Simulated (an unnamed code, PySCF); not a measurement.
Species: C$_{5}$H$_{5}$S, charge 0, multiplicity 2. It need not be the lowest isomer of its formula. 
Coordinates optimised at B3LYP-D3(BJ)/def2-TZVP (unnamed code):
```
C
C 1 1.3750
H 2 1.0798 1 122.03
H 2 1.0809 3 118.02 1 180.00
C 1 1.4119 2 128.55 3 180.00
H 5 1.0804 1 121.83 2 0.00
C 5 1.3978 6 124.55 1 -180.00
C 7 1.3772 5 113.31 6 180.00
H 8 1.0774 7 127.73 5 -180.00
H 7 1.0807 8 122.79 9 0.00
S 8 1.7224 9 120.30 7 -180.00
```
Charge 0, spin multiplicity 2.
Markedly spin-contaminated UHF reference, which strains HF, MP2 and, less, CCSD(T): [CH2]c1cccs1.

Wanted: enthalpy of formation at 298 K (from the atomisation energy, B3LYP-D3(BJ)/def2-TZVP harmonic zero-point and thermal terms from PySCF, and the atoms' enthalpies of formation in the G2/97 table; no spin-orbit terms, and no core term in the frozen-core levels), in kcal/mol. Correlated levels leave the core frozen unless marked. Open shells are spin-unrestricted. Spin-orbit coupling is left out. Non-relativistic. The coupled-cluster limit lacks core correlation, which all-electron functionals hold. CBS(X,Y): correlation extrapolated as X^-3; Hartree-Fock from the larger set. The bracket is a focal-point correction in the basis named.

```csv
level,program,enthalpy of formation at 298 K (kcal/mol),minus last row
HF/cc-pV(D+d)Z,unnamed code,380.1,320.2
BLYP/def2-TZVPD,unnamed code,65.6,5.7
revPBE-D4/def2-TZVPD,unnamed code + dftd4,35.6,-24.3
revPBE/def2-TZVPD,unnamed code,58.6,-1.3
B97M-V/def2-TZVPD,unnamed code,45.1,-14.8
HSE06/def2-TZVPD,unnamed code,35.7,-24.2
B2GP-PLYP/def2-TZVPD,unnamed code,71.1,11.2
MP2/6-31G*,unnamed code,138.8,78.9
CCSD(T)/cc-pV(D+d)Z,unnamed code,149.3,89.4
"RI-MP2/CBS(cc-pV(T+d)Z,cc-pV(Q+d)Z)+[CCSD(T)-MP2]/cc-pV(T+d)Z",unnamed code,59.9,0.0
```
